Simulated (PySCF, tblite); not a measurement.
# CH₄S: protonation

Aim: compute the protonation of CH₄S (`CS`).

Computed with tblite 0.8.0 and PySCF 2.14.0 and routines of our own; the level stands in each step. Atoms count from 0.

## 1. The starting structure

6 atoms, charge 0, multiplicity 1; geometry from: start built from the parent or by distance geometry.

## 2. Geometry optimisation with GFN2-xTB

What the job is given:

```
{"job": {"kind": "relax", "xc": "GFN2-xTB", "basis": "xTB"}, "charge": 0, "multiplicity": 1}
C     -0.547300     0.014900    -0.005500
S      1.099700     0.749600    -0.125900
H     -0.561800    -0.529800     0.980400
H     -1.297000     0.853100    -0.075600
H     -0.656800    -0.710500    -0.831800
H      1.969400    -0.373300     0.015200
```

Started as:

```sh
OMP_NUM_THREADS=1 python redox_run.py task.json out
```

The driver reads the jobs from task.json and runs them one after another.

Log:

```text
step      E/eV     max force
  0    -201.48105    1.545
  1    -201.57930    1.102
  2    -201.64369    0.815
  3    -201.65813    0.547
  4    -201.67920    0.219
  5    -201.68054    0.133
  6    -201.68316    0.113
  7    -201.68400    0.114
  8    -201.68485    0.072
  9    -201.68505    0.049
 10    -201.68522    0.044
 11    -201.68538    0.064
 12    -201.68558    0.061
 13    -201.68571    0.033
 14    -201.68578    0.024
 15    -201.68580    0.016
 16    -201.68581    0.016
 17    -201.68583    0.011
 18    -201.68583    0.007
```

Step by step:

```
step  energy from step 0 (eV)  largest force (eV/Å)
   0                   0.0000                1.5454
   1                  -0.0982                1.1017
   2                  -0.1626                0.8148
   3                  -0.1771                0.5469
   4                  -0.1981                0.2188
   5                  -0.1995                0.1327
   6                  -0.2021                0.1126
   7                  -0.2029                0.1136
   8                  -0.2038                0.0724
   9                  -0.2040                0.0485
  10                  -0.2042                0.0440
  11                  -0.2043                0.0644
  12                  -0.2045                0.0611
  13                  -0.2047                0.0325
  14                  -0.2047                0.0242
  15                  -0.2047                0.0157
  16                  -0.2048                0.0163
  17                  -0.2048                0.0112
  18                  -0.2048                0.0073
```

Distances of close pairs at the start and the end, largest changes first:

```
 bond  before (Å)  after (Å)  change (Å)
S1–H5       1.427      1.331      -0.096
C0–H3       1.127      1.085      -0.042
C0–H2       1.126      1.086      -0.041
C0–H4       1.105      1.086      -0.019
C0–S1       1.807      1.822      +0.014
```

The next job starts from the end point, and lists it.

## 3. Infrared spectrum with GFN2-xTB

What the job is given:

```
{"job": {"kind": "ir", "xc": "GFN2-xTB", "basis": "xTB"}, "charge": 0, "multiplicity": 1}
C     -0.503572    -0.005704     0.002214
S      1.137919     0.772199    -0.134017
H     -0.590004    -0.510575     0.959386
H     -1.229386     0.798683    -0.059644
H     -0.649000    -0.700922    -0.819076
H      1.840287    -0.349700     0.007987
```

Log:

```text
mode    cm-1     km/mol
  1     232.8     29.87
  2     724.8      2.72
  3     780.6      9.26
  4     950.1      0.43
  5    1030.2     16.56
  6    1321.4      3.97
  7    1449.4      4.75
  8    1453.9      6.14
  9    2437.0    139.89
 10    3031.5      4.54
 11    3038.1      9.00
 12    3062.9      4.10
ZPE 116.712  H(298)-E 128.724  G(298)-E 53.037 kJ/mol  S 253.85 J/(mol K)
```

The strongest bands and the atoms that carry them (share of the mass-weighted mode):

```
cm⁻¹  km/mol                               atoms
 233    29.9  H5 63 %, H3 12 %, H2 11 %, H4 11 %
 781     9.3           H5 61 %, H3 12 %, C0 11 %
1030    16.6  H3 29 %, H5 27 %, C0 15 %, H2 13 %
1449     4.8           H2 44 %, H4 40 %, H3 11 %
1454     6.1           H3 53 %, H4 23 %, H2 19 %
2437   139.9                             H5 97 %
3032     4.5                    H4 65 %, H2 29 %
3038     9.0                    H2 63 %, H4 27 %
```

## 4. Optimising the geometry at PBE0-D3(BJ)/def2-SVP

The job, as its differences from that of step 3:

```diff
@@ -1,2 +1,2 @@
-{"job": {"kind": "ir", "xc": "GFN2-xTB", "basis": "xTB"}, "charge": 0, "multiplicity": 1}
+{"job": {"xc": "PBE0", "basis": "def2-SVP", "d3": "d3bj", "grid": 1, "kind": "geom"}, "charge": 0, "multiplicity": 1}
 C     -0.503572    -0.005704     0.002214
```

Log:

```text
step   0  E = -438.35295922  max force = 0.015510
step   1  E = -438.35372958  max force = 0.002571
step   2  E = -438.35375401  max force = 0.000209
step   3  E = -438.35375532  max force = 0.000060
optimisation converged
```

Wall time 2.3 s (1 thread of Arm Neoverse V2, shared host).

Step by step:

```
step  energy from step 0 (eV)  largest force component (eV/Å)
   0                   0.0000                          0.7976
   1                  -0.0210                          0.1322
   2                  -0.0216                          0.0107
   3                  -0.0217                          0.0031
```

Distances of close pairs at the start and the end, largest changes first:

```
 bond  before (Å)  after (Å)  change (Å)
S1–H5       1.331      1.350      +0.019
C0–H3       1.085      1.099      +0.013
C0–H2       1.086      1.099      +0.013
C0–H4       1.086      1.099      +0.013
C0–S1       1.822      1.812      -0.009
```

The next job starts from the end point, and lists it.

```
                         at the end point                  value
  point group (found at 0.08 Å tolerance)                     Cs
rotational constants (GHz, main isotopes)  101.9, 12.952, 12.413
                        dipole moment (D)                   1.58
```

## 5. Harmonic vibrations (CH₄S): PBE0-D3(BJ)/def2-SVP

What the job is given:

```
{"job": {"xc": "PBE0", "basis": "def2-SVP", "d3": "d3bj", "grid": 2, "kind": "hessian"}, "charge": 0, "multiplicity": 1}
C     -0.488693    -0.006376     0.000455
S      1.140439     0.778552    -0.115802
H     -0.631309    -0.514138     0.964562
H     -1.226237     0.804505    -0.074385
H     -0.665502    -0.711172    -0.823979
H      1.874429    -0.347816     0.005610
```

Log:

```text
coarse grid: 5192 points
cycle   1  E = -438.3019406359  dE = -5.686e-02  |g| = 1.776e-01  |ddm| = 2.207e+00
cycle   2  E = -438.3061342662  dE = -4.194e-03  |g| = 1.510e-01  |ddm| = 4.805e-01
cycle   3  E = -438.3125888259  dE = -6.455e-03  |g| = 2.158e-02  |ddm| = 1.985e-01
cycle   4  E = -438.3126959783  dE = -1.072e-04  |g| = 9.727e-03  |ddm| = 3.354e-02
cycle   5  E = -438.3127220791  dE = -2.610e-05  |g| = 1.801e-03  |ddm| = 1.234e-02
cycle   6  E = -438.3127229570  dE = -8.779e-07  |g| = 1.968e-04  |ddm| = 2.033e-03
final grid: 44448 points
cycle   7  E = -438.3537500502  dE = -6.088e-06  |g| = 5.338e-03  |ddm| = 1.692e-02
cycle   8  E = -438.3537461668  dE =  3.883e-06  |g| = 6.515e-03  |ddm| = 1.124e-02
cycle   9  E = -438.3537575033  dE = -1.134e-05  |g| = 3.737e-04  |ddm| = 6.328e-03
cycle  10  E = -438.3537575436  dE = -4.029e-08  |g| = 4.466e-05  |ddm| = 4.654e-04
cycle  11  E = -438.3537575442  dE = -5.907e-10  |g| = 1.227e-05  |ddm| = 7.645e-05
cycle  12  E = -438.3537575442  dE = -4.684e-11  |g| = 2.067e-06  |ddm| = 1.795e-05
converged SCF energy = -438.3537575442

mode    cm-1
  1     256.7
  2     733.2
  3     804.5
  4     966.4
  5    1096.1
  6    1341.0
  7    1447.5
  8    1461.1
  9    2716.0
 10    3068.2
 11    3178.3
 12    3187.2
ZPE 121.158  H(298)-E 133.024  G(298)-E 57.612 kJ/mol  S 252.93 J/(mol K)
```

Wall time 11 s (1 thread of Arm Neoverse V2, shared host); peak memory 0.66 GiB.

Zero-point energy 121.16 kJ/mol (xTB gave 116.71).

## 6. Single point (CH4S): M06-2X/def2-TZVP

Geometry: PBE0-D3(BJ)/def2-SVP.

What the job is given:

```
{"job": {"kind": "sp", "xc": "M06-2X", "basis": "def2-TZVP", "grid": 3}, "charge": 0, "multiplicity": 1}
C     -0.488693    -0.006376     0.000455
S      1.140439     0.778552    -0.115802
H     -0.631309    -0.514138     0.964562
H     -1.226237     0.804505    -0.074385
H     -0.665502    -0.711172    -0.823979
H      1.874429    -0.347816     0.005610
```

Log:

```text
coarse grid: 21384 points
cycle   1  E = -438.6700509208  dE = -1.039e-02  |g| = 1.853e-01  |ddm| = 1.577e+00
cycle   2  E = -438.6789229769  dE = -8.872e-03  |g| = 1.056e-01  |ddm| = 3.012e-01
cycle   3  E = -438.6820145005  dE = -3.092e-03  |g| = 2.341e-02  |ddm| = 1.209e-01
cycle   4  E = -438.6821314119  dE = -1.169e-04  |g| = 5.053e-03  |ddm| = 2.039e-02
cycle   5  E = -438.6821370041  dE = -5.592e-06  |g| = 1.942e-03  |ddm| = 4.644e-03
final grid: 72232 points
cycle   6  E = -438.6820147431  dE = -3.893e-06  |g| = 2.643e-03  |ddm| = 5.895e-03
cycle   7  E = -438.6820146655  dE =  7.757e-08  |g| = 2.613e-03  |ddm| = 2.939e-03
cycle   8  E = -438.6820163630  dE = -1.697e-06  |g| = 1.828e-04  |ddm| = 1.535e-03
cycle   9  E = -438.6820163693  dE = -6.254e-09  |g| = 3.382e-05  |ddm| = 1.531e-04
converged SCF energy = -438.6820163693
```

Run time: 2.5 s. Hardware: 1 thread of Arm Neoverse V2, shared host.

## 7. Geometry optimisation with GFN2-xTB

This step treats CH₅S+, `C[SH2+]`.

What the job is given:

```
{"job": {"kind": "relax", "xc": "GFN2-xTB", "basis": "xTB"}, "charge": 1, "multiplicity": 1}
C     -0.472400    -0.012500    -0.004800
S      1.129700     0.787200    -0.138800
H     -0.613900    -0.521800     0.967800
H     -1.228700     0.819100    -0.095000
H     -0.668700    -0.715000    -0.812600
H      1.863400    -0.349500    -0.003200
H      1.597500     2.078400    -0.273400
```

Log:

```text
step      E/eV     max force
  0    -200.75718    2.615
  1    -200.88371    0.973
  2    -200.96170    1.098
  3    -201.10477    2.236
  4    -201.46646    3.993
  5    -201.62050    3.588
  6    -201.87670    2.310
  7    -202.21912    2.067
  8    -202.34316    2.041
  9    -202.48784    1.114
 10    -202.55392    0.748
 11    -202.58276    0.708
 12    -202.65575    0.746
 13    -202.67734    0.577
 14    -202.70370    0.409
 15    -202.71232    0.266
 16    -202.71724    0.226
 17    -202.72320    0.222
 18    -202.72635    0.233
 19    -202.72834    0.167
 20    -202.72925    0.082
 21    -202.72963    0.052
 22    -202.72989    0.069
 23    -202.73032    0.106
 24    -202.73120    0.154
 25    -202.73284    0.186
 26    -202.73524    0.189
 27    -202.73771    0.155
 28    -202.73999    0.156
 29    -202.74233    0.174
 30    -202.74492    0.220
 31    -202.74733    0.172
 32    -202.74889    0.128
 33    -202.74999    0.102
 34    -202.75097    0.098
 35    -202.75220    0.122
 36    -202.75329    0.088
 37    -202.75374    0.069
 38    -202.75383    0.050
 39    -202.75403    0.035
 40    -202.75410    0.034
 41    -202.75430    0.046
 42    -202.75441    0.037
 43    -202.75448    0.017
 44    -202.75449    0.004
```

Step by step: (not every step is listed)

```
step  energy from step 0 (eV)  largest force (eV/Å)
   0                   0.0000                2.6145
   1                  -0.1265                0.9729
   2                  -0.2045                1.0979
   3                  -0.3476                2.2364
   4                  -0.7093                3.9929
   5                  -0.8633                3.5882
   6                  -1.1195                2.3101
   7                  -1.4619                2.0668
   8                  -1.5860                2.0408
  11                  -1.8256                0.7075
  14                  -1.9465                0.4086
  17                  -1.9660                0.2225
  20                  -1.9721                0.0822
  23                  -1.9731                0.1058
  26                  -1.9781                0.1886
  29                  -1.9852                0.1739
  32                  -1.9917                0.1285
  35                  -1.9950                0.1217
  38                  -1.9966                0.0496
  39                  -1.9968                0.0350
  40                  -1.9969                0.0345
  41                  -1.9971                0.0457
  42                  -1.9972                0.0374
  43                  -1.9973                0.0171
  44                  -1.9973                0.0037
```

Distances of close pairs at the start and the end, largest changes first:

```
 bond  before (Å)  after (Å)  change (Å)
C0–H3       1.128      1.088      -0.040
C0–S1       1.796      1.823      +0.027
S1–H6       1.380      1.355      -0.025
C0–H2       1.107      1.085      -0.022
S1–H5       1.360      1.355      -0.005
C0–H4       1.088      1.088      -0.000
```

The next job starts from the end point, and lists it.

## 8. Harmonic vibrations with GFN2-xTB

What the job is given:

```
{"job": {"kind": "ir", "xc": "GFN2-xTB", "basis": "xTB"}, "charge": 1, "multiplicity": 1}
C     -0.463288     0.074946    -0.060351
S      1.134961     0.716645    -0.657645
H     -0.432946    -0.134842     1.004112
H     -1.223808     0.821348    -0.279229
H     -0.687727    -0.830422    -0.620369
H      1.937445    -0.198596    -0.062013
H      1.342222     1.636820     0.315374
```

Log:

```text
mode    cm-1     km/mol
  1     221.4     22.43
  2     694.9      2.77
  3     719.0      0.41
  4     763.0     14.95
  5     987.9     10.39
  6    1005.5     17.61
  7    1087.5      1.12
  8    1325.0      5.11
  9    1390.9     24.87
 10    1407.2     30.25
 11    2273.5     29.81
 12    2283.9     35.71
 13    3045.6     16.13
 14    3050.1     16.02
 15    3067.2     11.13
ZPE 139.501  H(298)-E 151.947  G(298)-E 75.079 kJ/mol  S 257.82 J/(mol K)
```

Which atoms move in the most intense modes:

```
cm⁻¹  km/mol                               atoms
 221    22.4  H5 23 %, H6 23 %, H3 18 %, H4 18 %
1006    17.6  H4 28 %, H3 28 %, C0 16 %, H6 11 %
1391    24.9           H2 52 %, H4 21 %, H3 21 %
1407    30.2           H3 42 %, H4 42 %, H2 11 %
2274    29.8                    H6 49 %, H5 49 %
2284    35.7                    H5 48 %, H6 48 %
3046    16.1           H4 51 %, H3 30 %, H2 16 %
3050    16.0                    H3 55 %, H4 35 %
```

## 9. Relaxing the molecule at PBE0-D3(BJ)/def2-SVP

This step treats CH₅S+, `C[SH2+]`.

The job, as its differences from that of step 8:

```diff
@@ -1,2 +1,2 @@
-{"job": {"kind": "ir", "xc": "GFN2-xTB", "basis": "xTB"}, "charge": 1, "multiplicity": 1}
+{"job": {"xc": "PBE0", "basis": "def2-SVP", "d3": "d3bj", "grid": 1, "kind": "geom"}, "charge": 1, "multiplicity": 1}
 C     -0.463288     0.074946    -0.060351
```

Log:

```text
step   0  E = -438.65770039  max force = 0.008012
step   1  E = -438.65858699  max force = 0.001461
step   2  E = -438.65860156  max force = 0.000446
optimisation converged
```

Run time: 2 s. Hardware: 1 thread of Arm Neoverse V2, shared host.

Relaxation path:

```
step  energy from step 0 (eV)  largest force component (eV/Å)
   0                   0.0000                          0.4120
   1                  -0.0241                          0.0751
   2                  -0.0245                          0.0229
```

Distances of close pairs at the start and the end, largest changes first:

```
 bond  before (Å)  after (Å)  change (Å)
C0–H3       1.088      1.099      +0.011
C0–H2       1.085      1.097      +0.011
C0–H4       1.088      1.099      +0.011
C0–S1       1.823      1.814      -0.009
S1–H5       1.355      1.360      +0.005
S1–H6       1.355      1.360      +0.005
```

The end geometry stands in the next job.

```
                         at the end point                   value
  point group (found at 0.08 Å tolerance)                      Cs
rotational constants (GHz, main isotopes)  74.559, 12.306, 12.159
```

## 10. Harmonic vibrations (CH5S+): PBE0-D3(BJ)/def2-SVP

What the job is given:

```
{"job": {"xc": "PBE0", "basis": "def2-SVP", "d3": "d3bj", "grid": 2, "kind": "hessian"}, "charge": 1, "multiplicity": 1}
C     -0.481329     0.072395    -0.047335
S      1.118077     0.697267    -0.632221
H     -0.456120    -0.138103     1.028528
H     -1.219059     0.848826    -0.294223
H     -0.686289    -0.833147    -0.635571
H      1.962719    -0.214623    -0.079980
H      1.371122     1.654918     0.299797
```

Log:

```text
coarse grid: 5816 points
cycle   1  E = -438.5996609627  dE =  2.983e-01  |g| = 2.304e-01  |ddm| = 2.303e+00
cycle   2  E = -438.6085714076  dE = -8.910e-03  |g| = 1.766e-01  |ddm| = 5.971e-01
cycle   3  E = -438.6173157385  dE = -8.744e-03  |g| = 3.430e-02  |ddm| = 2.393e-01
cycle   4  E = -438.6176024223  dE = -2.867e-04  |g| = 1.053e-02  |ddm| = 3.616e-02
cycle   5  E = -438.6176310467  dE = -2.862e-05  |g| = 1.670e-03  |ddm| = 9.914e-03
cycle   6  E = -438.6176318854  dE = -8.387e-07  |g| = 3.889e-04  |ddm| = 2.289e-03
final grid: 49816 points
cycle   7  E = -438.6586051746  dE = -7.835e-06  |g| = 5.389e-03  |ddm| = 1.866e-02
cycle   8  E = -438.6586027046  dE =  2.470e-06  |g| = 6.163e-03  |ddm| = 1.087e-02
cycle   9  E = -438.6586128263  dE = -1.012e-05  |g| = 3.531e-04  |ddm| = 5.870e-03
cycle  10  E = -438.6586128635  dE = -3.716e-08  |g| = 4.813e-05  |ddm| = 4.186e-04
cycle  11  E = -438.6586128641  dE = -6.551e-10  |g| = 1.034e-05  |ddm| = 6.353e-05
cycle  12  E = -438.6586128641  dE = -3.268e-11  |g| = 1.421e-06  |ddm| = 1.429e-05
converged SCF energy = -438.6586128641

mode    cm-1
  1     248.7
  2     672.0
  3     749.5
  4     780.0
  5    1046.7
  6    1103.8
  7    1183.3
  8    1345.8
  9    1432.4
 10    1434.0
 11    2647.5
 12    2668.3
 13    3084.3
 14    3215.2
 15    3238.6
ZPE 148.636  H(298)-E 160.880  G(298)-E 84.395 kJ/mol  S 256.53 J/(mol K)
```

Wall time 16 s (1 thread of Arm Neoverse V2, shared host); peak memory 0.86 GiB.

Zero-point energy 148.64 kJ/mol (xTB gave 139.50).

## 11. Single point (CH5S+): M06-2X/def2-TZVP

Geometry: PBE0-D3(BJ)/def2-SVP.

The job, as its differences from that of step 10:

```diff
@@ -1,2 +1,2 @@
-{"job": {"xc": "PBE0", "basis": "def2-SVP", "d3": "d3bj", "grid": 2, "kind": "hessian"}, "charge": 1, "multiplicity": 1}
+{"job": {"kind": "sp", "xc": "M06-2X", "basis": "def2-TZVP", "grid": 3}, "charge": 1, "multiplicity": 1}
 C     -0.481329     0.072395    -0.047335
```

Log:

```text
coarse grid: 23856 points
cycle   1  E = -438.9571003571  dE =  3.712e-01  |g| = 2.714e-01  |ddm| = 1.656e+00
cycle   2  E = -438.9781407950  dE = -2.104e-02  |g| = 1.521e-01  |ddm| = 3.920e-01
cycle   3  E = -438.9834879989  dE = -5.347e-03  |g| = 2.168e-02  |ddm| = 1.448e-01
cycle   4  E = -438.9835841001  dE = -9.610e-05  |g| = 6.868e-03  |ddm| = 2.180e-02
cycle   5  E = -438.9835953114  dE = -1.121e-05  |g| = 2.107e-03  |ddm| = 5.304e-03
cycle   6  E = -438.9835963718  dE = -1.060e-06  |g| = 6.332e-04  |ddm| = 1.650e-03
final grid: 82040 points
cycle   7  E = -438.9833478415  dE = -6.908e-06  |g| = 1.235e-03  |ddm| = 7.625e-03
cycle   8  E = -438.9833480459  dE = -2.044e-07  |g| = 6.059e-04  |ddm| = 1.253e-03
cycle   9  E = -438.9833481102  dE = -6.425e-08  |g| = 1.068e-04  |ddm| = 5.315e-04
cycle  10  E = -438.9833481141  dE = -3.937e-09  |g| = 2.543e-05  |ddm| = 1.266e-04
converged SCF energy = -438.9833481141
```

Run time: 3.2 s. Hardware: 1 thread of Arm Neoverse V2, shared host.

## 12. Protonation: M06-2X/def2-TZVP

This step combines the energies above: geometries from PBE0-D3(BJ)/def2-SVP, zero-point and thermal terms from PBE0-D3(BJ)/def2-SVP.

What the job is given:

```
{"job": {"kind": "pa", "geom": {"xc": "PBE0", "basis": "def2-SVP", "d3": "d3bj", "grid": 1}, "hess": 1, "level": {"xc": "M06-2X", "basis": "def2-TZVP", "grid": 3}}, "charge": 0, "multiplicity": 1}
C     -0.488693    -0.006376     0.000455
S      1.140439     0.778552    -0.115802
H     -0.631309    -0.514138     0.964562
H     -1.226237     0.804505    -0.074385
H     -0.665502    -0.711172    -0.823979
H      1.874429    -0.347816     0.005610
```

Output (the driver's rows laid out field by field):

```text
protonation site by site, M06-2X/def2-TZVP // PBE0-D3(BJ)/def2-SVP

row 1
  formula                 CH5S
  charge                  1
  multiplicity            1
  smiles                  C[SH2+]
  kept                    yes
  pieces                  1
  point_group             Cs
  atom                    1
  element                 S
  electronic              791.15
  enthalpy                769.49
  free_energy             738.08
  share_gas               1.0
```

It took 38 s on 1 thread of Arm Neoverse V2, shared host.

Energy given off on adding a proton (kJ/mol, gas phase, 298 K for the thermal columns):

```
site  product  electronic  enthalpy  free energy
  S1  C[SH2+]       791.1     769.5        738.1
```

## 13. Single point (CH4S): wavefunction

Geometry: PBE0-D3(BJ)/def2-SVP.

What the job is given:

```
{"job": {"kind": "sp", "xc": "CCSD(T)", "basis": "ma-def2-TZVP", "grid": 2}, "charge": 0, "multiplicity": 1}
C     -0.488693    -0.006376     0.000455
S      1.140439     0.778552    -0.115802
H     -0.631309    -0.514138     0.964562
H     -1.226237     0.804505    -0.074385
H     -0.665502    -0.711172    -0.823979
H      1.874429    -0.347816     0.005610
```

With the program's defaults for keys left out, this is: wavefunction single point, frozen core, gas phase.

Log:

```text
final grid: 44448 points
cycle   1  E = -437.7195265742  dE = -6.851e-03  |g| = 2.781e-01  |ddm| = 1.506e+00
cycle   2  E = -437.7457189388  dE = -2.619e-02  |g| = 1.245e-01  |ddm| = 2.972e-01
cycle   3  E = -437.7497973369  dE = -4.078e-03  |g| = 3.290e-02  |ddm| = 9.071e-02
cycle   4  E = -437.7503804291  dE = -5.831e-04  |g| = 8.191e-03  |ddm| = 4.271e-02
cycle   5  E = -437.7504215195  dE = -4.109e-05  |g| = 2.541e-03  |ddm| = 1.223e-02
cycle   6  E = -437.7504264518  dE = -4.932e-06  |g| = 7.175e-04  |ddm| = 4.733e-03
cycle   7  E = -437.7504268128  dE = -3.609e-07  |g| = 1.859e-04  |ddm| = 1.268e-03
cycle   8  E = -437.7504268380  dE = -2.527e-08  |g| = 4.298e-05  |ddm| = 3.627e-04
cycle   9  E = -437.7504268395  dE = -1.430e-09  |g| = 1.164e-05  |ddm| = 8.785e-05
converged SCF energy = -437.7504268395
E(HF, exact integrals) = -437.7504626559
E(MP2) = -438.0999906289
E(CCSD) = -438.1362063041
E(CCSD(T)) = -438.1511457728
T1 diagnostic = 0.0094
```

It took 17 s on 1 thread of Arm Neoverse V2, shared host; peak memory 0.72 GiB.

(Continued in part 2 of 2.)
